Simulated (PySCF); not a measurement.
From one molecule to another.

First species: 3-methyl-1,2-butadiene, C5H8.
Cartesian coordinates in Å at the GFN2-xTB level; atoms count from 1:
```xyz
13
C5H8 angstrom
C      2.3240    0.4274    0.4005
C      1.0689    0.1934    0.1817
C     -0.1917   -0.0367   -0.0354
C     -1.0655    0.9360   -0.7791
C     -0.8701   -1.2919    0.4412
H      2.6613    0.9428    1.2873
H      3.0926    0.1181   -0.2917
H     -0.5004    1.8124   -1.0852
H     -1.8930    1.2538   -0.1448
H     -1.4838    0.4594   -1.6655
H     -1.6916   -1.0393    1.1118
H     -0.1719   -1.9370    0.9685
H     -1.2831   -1.8380   -0.4071
```

Second species: C₅H₈.
SMILES: `C#CC(C)C`

Levels: PBE0/pcSseg-1 for dipole moment, HOMO energy, LUMO energy and HOMO–LUMO gap; GFN2-xTB for rotational constant A and rotational constant C. Geometries: GFN2-xTB. All species are isolated and taken at one optimised geometry, non-relativistic unless stated. Electronic properties by PySCF.

Values for the first species:

```
Dipole moment         : 0.63 D
HOMO energy           : -6.91 eV
LUMO energy           : 0.68 eV
HOMO–LUMO gap         : 7.59 eV
Rotational constant A : 8.426 GHz
Rotational constant C : 2.676 GHz
```

(1) Estimate the same properties for the second species, and the change in each.

Answers

(1) 
```tsv
property	first	second	second less first
dipole moment	0.63 D	0.75 D	+0.12 D
HOMO energy	-6.91 eV	-7.70 eV	-0.79 eV
LUMO energy	0.68 eV	1.14 eV	+0.46 eV
HOMO–LUMO gap	7.59 eV	8.84 eV	+1.25 eV
rotational constant A	8.426 GHz	8.030 GHz	-0.396 GHz
rotational constant C	2.676 GHz	2.894 GHz	+0.218 GHz
```

On the first: In atomic units the dipole is 0.25 e·bohr (1 au = 2.5417 D). A dipole of 0.63 D is allowed in C2v, and pure rotational transitions are dipole-allowed.

On the second: In atomic units the dipole is 0.29 e·bohr (1 au = 2.5417 D).

Cost: of two timed runs behind this (PBE0/pcSseg-1 NMR shielding; inputs of 13 atoms), the shorter took 9.1 s of wall time and the longer 9.5 s, on one thread (processor not recorded).
